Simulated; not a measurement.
A nudged elastic band was laid between two geometries of CH6AlF (9 atoms, charge 0, multiplicity 1).

These are results of RKS B3LYP-D4/def2-SVP, not measurements.

```json
{
  "movable images": "7",
  "climbing image": "yes",
  "spring": "5.0 eV/Å²",
  "optimiser": "quadratic models (default)",
  "start path": "through a guess of the saddle point",
  "force threshold": "0.03 eV/Å",
  "iteration limit": "60",
  "end points": "relaxed"
}
```

Initial state:

```xyz
9
Properties=species:S:1:pos:R:3
Al -0.469 -0.922 0.217
C -0.332 1.046 -0.017
H -1.118 -1.774 -0.959
H -0.415 -1.508 1.694
H 1.778 -0.174 -0.455
F 1.571 -1.077 -0.308
H 0.381 1.535 0.674
H -1.312 1.510 0.202
H -0.084 1.363 -1.047
```

Final state:

```xyz
9
Properties=species:S:1:pos:R:3
Al -0.161 -1.537 0.197
C 0.081 1.272 -0.151
H -1.190 -1.688 -0.988
H -0.516 -1.436 1.729
H 0.895 0.543 -0.297
F 1.462 -1.739 -0.185
H 0.404 1.998 0.607
H -0.860 0.814 0.197
H -0.114 1.773 -1.109
```

Q: What changes between the two ends?

A: Bonds broken: Al1–C2, H5–F6. Bonds formed: C2–H5. CH6AlF becomes AlFH2 + CH4.

Q: What energy profile does the band end with?

A: The run converged. The highest image is number 3 of 0 to 8, 2.1 kcal/mol above the first end and 42.0 kcal/mol above the last; the last end lies 39.9 kcal/mol below the first. A vibrational analysis at the climbing image gives 2 clearly imaginary modes (527i, 112i cm⁻¹): a point of higher order, so a lower path passes nearby. The orbitals stay closed-shell, which can raise the energy where a bond breaks towards radicals; this wasn't checked here.

```tsv
image	path coordinate (Å)	energy (kcal/mol)	Al1–C2 (Å)	H5–F6 (Å)	C2–H5 (Å)
0	0.00	0.0	1.99	0.94	2.48
1	0.30	0.2	2.00	0.94	2.19
2	0.60	1.1	2.02	0.97	1.90
3	0.90	2.1	2.07	1.04	1.64
4	1.21	-5.2	2.16	1.30	1.35
5	1.52	-24.7	2.31	1.59	1.16
6	1.83	-35.5	2.52	1.85	1.11
7	2.14	-39.1	2.69	2.11	1.10
8	2.45	-39.9	2.84	2.35	1.10
```

Q: What is the geometry of the highest image?

A: 
```xyz
9
Properties=species:S:1:pos:R:3:forces:R:3
Al -0.353 -1.038 0.188 0.00 0.00 -0.01
C -0.103 1.000 -0.083 0.00 0.00 -0.01
H -1.125 -1.739 -0.999 0.00 0.00 0.00
H -0.468 -1.465 1.704 0.00 0.00 0.00
H 1.172 -0.013 -0.275 -0.01 0.01 0.01
F 1.561 -0.980 -0.274 0.01 -0.01 0.00
H 0.508 1.623 0.593 0.00 0.00 0.00
H -1.145 1.191 0.247 0.00 0.00 0.01
H -0.047 1.421 -1.101 0.00 0.00 0.00
```

The band took 7 iterations and of the order of 2.1 core-minutes.

Time of the run: 67 s on 2 threads of Arm Neoverse V1 (shared host), peak memory 0.14 GiB.
